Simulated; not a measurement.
A set of cells, compared by their volume per atom.

Cell A: Be(PN2)2 (R-3), 42 atoms in the cell; this is a cell from a database of computed structures that this text hasn't matched to a measured one, k-point mesh 5×5×5 on the run's own vectors.
```
CELL_PARAMETERS angstrom
      6.39709     3.69336     2.80124
     -6.39709     3.69336     2.80124
      0.00000    -7.38672     2.80124
ATOMIC_POSITIONS crystal
  P  0.72301 0.89846 0.12998
  P  0.27699 0.10154 0.87002
  P  0.89846 0.12998 0.72301
  P  0.10154 0.87002 0.27699
  P  0.12998 0.72301 0.89846
  P  0.87002 0.27699 0.10154
  P  0.43066 0.20762 0.61324
  P  0.56934 0.79238 0.38676
  P  0.20762 0.61324 0.43066
  P  0.79238 0.38676 0.56934
  P  0.61324 0.43066 0.20762
  P  0.38676 0.56934 0.79238
  Be 0.05680 0.23192 0.46187
  Be 0.94320 0.76808 0.53813
  Be 0.23192 0.46187 0.05680
  Be 0.76808 0.53813 0.94320
  Be 0.46187 0.05680 0.23192
  Be 0.53813 0.94320 0.76808
  N  0.66452 0.36392 0.69733
  N  0.33548 0.63608 0.30267
  N  0.36392 0.69733 0.66452
  N  0.63608 0.30267 0.33548
  N  0.69733 0.66452 0.36392
  N  0.30267 0.33548 0.63608
  N  0.62514 0.66775 0.95254
  N  0.37486 0.33225 0.04746
  N  0.66775 0.95254 0.62514
  N  0.33225 0.04746 0.37486
  N  0.95254 0.62514 0.66775
  N  0.04746 0.37486 0.33225
  N  0.74844 0.41256 0.08669
  N  0.25156 0.58744 0.91331
  N  0.41256 0.08669 0.74844
  N  0.58744 0.91331 0.25156
  N  0.08669 0.74844 0.41256
  N  0.91331 0.25156 0.58744
  N  0.01904 0.71249 0.04284
  N  0.98096 0.28751 0.95716
  N  0.71249 0.04284 0.01904
  N  0.28751 0.95716 0.98096
  N  0.04284 0.01904 0.71249
  N  0.95716 0.98096 0.28751
```

Cell B: Be(PN2)2 (spinel, Fd-3m), 14 atoms in the cell; this is a structure built by hand that this text hasn't matched to a measured one, k-point mesh 8×8×8 on the run's own vectors.
```
CELL_PARAMETERS angstrom
      0.00000     3.78114     3.78114
      3.78114     0.00000     3.78114
      3.78114     3.78114     0.00000
ATOMIC_POSITIONS crystal
  P  0.62500 0.62500 0.62500
  P  0.62500 0.12500 0.62500
  P  0.62500 0.62500 0.12500
  P  0.12500 0.62500 0.62500
  Be 0.25000 0.25000 0.25000
  Be 0.00000 0.00000 0.00000
  N  0.86554 0.86554 0.86554
  N  0.86554 0.40338 0.86554
  N  0.86554 0.86554 0.40338
  N  0.40338 0.86554 0.86554
  N  0.38446 0.38446 0.38446
  N  0.38446 0.84662 0.38446
  N  0.38446 0.38446 0.84662
  N  0.84662 0.38446 0.38446
```

Plane-wave PAW calculations with the program, its default PAW set. Each column's cells are at rest at that level. No structure search was made; lower ones may exist. Larger cells are relaxed from a start prepared with the learned potential CHGNet, on a coarser mesh till forces fall under 0.03 eV/Å, which some starts already meet. The meshes named are those of the closing points.

Values (Å³):

| cell | PBE | r2SCAN (own geometry) |
|---|---|---|
| A | 9.45 | 9.25 |
| B | 7.72 | 7.56 |

With PBE the value of A exceeds that of B by 1.73 Å³. With r2SCAN (own geometry) the value of A exceeds that of B by 1.69 Å³.
